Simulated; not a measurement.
Input file:

```yaml
crystal:
  periodic: [false, false, false]
  atoms:
    - {symbol: Ga, position_ang: [0.000000, 0.000000, -1.214166]}
    - {symbol: Ga, position_ang: [0.000000, 0.000000, 1.268134]}
    - {symbol: H, position_ang: [0.000000, 1.421600, -1.866566]}
    - {symbol: H, position_ang: [0.000000, -1.421600, -1.866566]}
basis:
  gaussian: {orbitals: cc-pVTZ}
total_charge: 1
magnetization: {spin_polarized: true, initial_magnetization: 3}
hamiltonian: {xc: {name: wB97M-V}}
output: {orbitals: {seedname: orbitals}}
```

```sh
$ dft run in.yaml --threads 2 --pin off --events-out ev --progress --plain --max-ram 24576MiB --backend cuda --devices 0, --max-vram 18GiB
```

Output:

```
  # Of w^i u^j: cxij and so on, Table III.
  gx(w, u) = 1 - cx + cx01*u + cx10*w
  gss(w, u) = css00 + css04*u^4 + css10*w + css20*w^2 + css43*w^4*u^3
  gos(w, u) = cos00 + cos10*w + (cos20 + cos21*u)*w^2 + (cos60 + cos61*u)*w^6
      + integral(e_c_pw_mod_opposite_spin*gos(b97_w_opposite, b97_u_opposite)) + vv10(b, c)
727 factors; integrals over basis functions are off by at most 1.3e-3 eV
205 factors; integrals over basis functions are off by at most 1.7e-5 eV
mean field evaluation 1: about -104771.4624 eV, gradient 8.8e0 eV
mean field evaluation 2: about -104771.9316 eV, gradient 4.4e0 eV
mean field evaluation 4: about -104772.0235 eV, gradient 4.2e-1 eV
mean field evaluation 8: about -104772.0346 eV, gradient 4.9e-2 eV
mean field evaluation 16: about -104772.0348 eV, gradient 5.1e-4 eV
mean field -104772.03476583 eV, -3850.3012606086 hartree, gradient 3.1e-5 eV, S^2 3.773318; 3 other end points of the search recorded, 0 dependent functions left out
reference -104772.03481051 eV, -3850.3012622505 hartree; 33, 30 occupied and 81, 84 virtual orbitals, 727 factors
Total energy: -104772.03481051 eV, -3850.3012622505 hartree
```

Ran on 2 threads of AMD EPYC 7R13 with a shared H100 80 GB, shared host: 4.6 s wall, 0.85 GiB peak host memory.
